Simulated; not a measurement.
Stretching the Cl1–F2 bond in ClF (multiplicity 1 held). Energies count from the point at 1.641 Å.


R- and RO- levels are restricted; in cc, def2 and unpolarised 6-31G sets they are followed outwards from rest. Unrestricted levels (U-) break spin symmetry where that is lower. Levels need not reach the same state.

Frozen-core correlation.

Programs: an electronic-structure code. Values without a source in brackets are computed.

Energies in eV.

| R (Å) | U-HF/cc-pV(T+d)Z | R-B3LYP/cc-pV(T+d)Z | R-CCSD(T)/cc-pV(T+d)Z | U-CCSD(T)/cc-pV(T+d)Z |
|---|---|---|---|---|
| 1.313 | 2.30 | 2.85 | 2.83 | 2.83 |
| 1.477 | 0.21 | 0.50 | 0.49 | 0.49 |
| 1.641 | 0.00 | 0.00 | 0.00 | 0.00 |
| 1.805 | 0.49 | 0.29 | 0.28 | 0.31 |
| 1.969 | 0.57 | 0.89 | 0.80 | 0.94 |
| 2.215 | 0.47 | 1.90 | 1.56 | 1.86 |
| 2.461 | 0.39 | 2.79 | 2.01 | 2.28 |
| 2.872 | 0.32 | 3.87 | 2.09 | 2.41 |
| 3.282 | 0.29 | 4.50 | 1.83 | 2.41 |
| 3.774 | 0.29 | 4.92 | 1.54 | 2.41 |
| 4.430 | 0.29 | 5.17 | 1.34 | 2.42 |
| 5.251 | 0.29 | 5.30 | 1.25 | 2.42 |
| 6.564 | 0.29 | 5.38 | 1.20 | 2.43 |

Doubts at one or more of the structures used: a spin-contaminated determinant (U-HF/cc-pV(T+d)Z, U-CCSD(T)/cc-pV(T+d)Z); a restricted determinant that unrestricted orbitals would lower (R-B3LYP/cc-pV(T+d)Z, R-CCSD(T)/cc-pV(T+d)Z); other coupled-cluster roots lie near (R-CCSD(T)/cc-pV(T+d)Z); T1 above 0.05 (R-CCSD(T)/cc-pV(T+d)Z, U-CCSD(T)/cc-pV(T+d)Z); the program's own flag: large difference (U-CCSD(T)/cc-pV(T+d)Z).
